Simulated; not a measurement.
C4⁻. Charge -1, multiplicity 2. Geometry PBE-D4/def2-TZVP, that of the neutral singlet; atoms count from 1.

```tsv
atom	x (Å)	y (Å)	z (Å)
C1	0.255	0.248	-0.664
C2	-0.254	-0.247	0.664
C3	-1.171	0.211	-0.370
C4	1.171	-0.211	0.370
```

The structure comes from a short search, and lower isomers may exist.

**Question.** Estimate the Mulliken populations from the PBE0/def2-TZVPD orbitals of the program.

**Answer.** 
```
atom  charge (e)  spin (α − β)
  C1        0.07         -0.07
  C2        0.07         -0.07
  C3       -0.57          0.57
  C4       -0.57          0.57
```
Mulliken values and Mayer orders depend strongly on the basis. With diffuse functions, as here, like atoms can get unlike values, and bond orders can come out too low or too high.

**Question.** Where does the spin sit?

**Answer.** Summed by element: C 1.00, of 1 unpaired in all. Largest on single atoms: C3 0.57, C4 0.57, C1 -0.07.

**Question.** And the Mayer bond orders between bonded heavy atoms (over 0.3)?

**Answer.** C1–C2 1.34 (1.51 Å); C1–C3 0.69 (1.46 Å); C1–C4 0.69 (1.46 Å); C2–C3 0.69 (1.46 Å); C2–C4 0.69 (1.46 Å). Values over 0.3 also appear between atoms too far apart for a bond (C3–C4 0.42 at 2.49 Å); they arise where an orbital or an unpaired electron spreads over both atoms.
